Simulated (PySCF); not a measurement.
Isomers of C4H5F, mass 72.038 u with the commonest isotopes. Theory: PySCF 2.14.0, PBE0-D3(BJ)/def2-SVP geometry optimisation, gas phase. One conformer each, none proved a minimum here; rigid rotors.

**Question.** Order these by rotational constant A, largest first.
A. `CC#CCF`
B. `CC1=C(F)C1`
C. `C#C[C@H](C)F`
D. `F[C@H]1C=CC1`
E. `C=C1C[C@@H]1F` (2-fluoro-1-methylenecyclopropane)
F. `F[C@H]1[C@H]2C[C@@H]12`
G. `[CH:1]#[C:2][CH2:3][CH2:4][F:5]` with C2–C3–C4–F5 -179°

**Answer.** G (27121 MHz), A (25980 MHz), F (11388 MHz), D (11159 MHz), B (10310 MHz), E (9993 MHz), C (8925 MHz).

**Question.** Order these by out-of-plane moment Σ m c² = (Ia + Ib − Ic)/2, largest first.
A. `CC#CCF`
B. `F[C@H]1C=CC1`
C. `F[C@]12C[C@H]1C2`
D. `C1C(=C)[C@H]1F` (2-fluoro-1-methylenecyclopropane)
E. `F[C@H]1[C@H]2C[C@@H]12`
F. `C#C[C@H](C)F`

**Answer.** E (17.84 u·Å²), C (13.67 u·Å²), D (8.55 u·Å²), B (8.13 u·Å²), F (6.86 u·Å²), A (3.20 u·Å²).

**Question.** Order these by dipole moment, largest first.
A. `CC#CCF`
B. `C1C([C@H]1F)=C` (2-fluoro-1-methylenecyclopropane)
C. `F[C@H]1[C@H]2C[C@@H]12`
D. `F[C@H]1C=CC1`
E. `F[C@]12C[C@H]1C2`

**Answer.** C (2.34 D), A (2.17 D), D (1.78 D), B (1.57 D), E (1.06 D).

| SMILES | point group | Ia (u·Å²) | Ib (u·Å²) | Ic (u·Å²) | κ | μa (D) | μb (D) | μc (D) |
| --- | --- | --- | --- | --- | --- | --- | --- | --- |
| CC#CCF | near Cs | 19.45 | 250.11 | 263.16 | -0.99 | 1.77 | 1.26 | 0.01 |
| F[C@H]1C=CC1 | – | 45.29 | 104.60 | 133.63 | -0.72 | 1.61 | 0.13 | 0.74 |
| F[C@H]1[C@H]2C[C@@H]12 | Cs | 44.38 | 104.81 | 113.50 | -0.89 | 1.79 | 1.51 | 0.00 |
| C#C[C@H](C)F | C1 | 56.63 | 131.33 | 174.23 | -0.69 | 0.45 | 1.62 | 0.61 |
| C=C1C[C@@H]1F | C1 | 50.57 | 122.10 | 155.57 | -0.74 | 1.10 | 0.92 | 0.65 |
| F[C@]12C[C@H]1C2 | Cs | 56.99 | 87.22 | 116.88 | -0.35 | 0.99 | 0.00 | 0.37 |
| C#CCCF | Cs | 18.63 | 224.61 | 236.86 | -0.99 | 1.06 | 0.35 | 0.03 |
| CC1=C(F)C1 | Cs | 49.02 | 137.11 | 179.55 | -0.77 | 1.58 | 0.07 | 0.00 |

Timing: 8 timed runs behind this (PBE0-D3(BJ)/def2-SVP geometry optimisation; inputs of 10 atoms) took 7.8 to 33 s of wall time each (median 16 s), on one thread of Arm Neoverse V1 (where recorded). Some hosts were shared with other jobs.
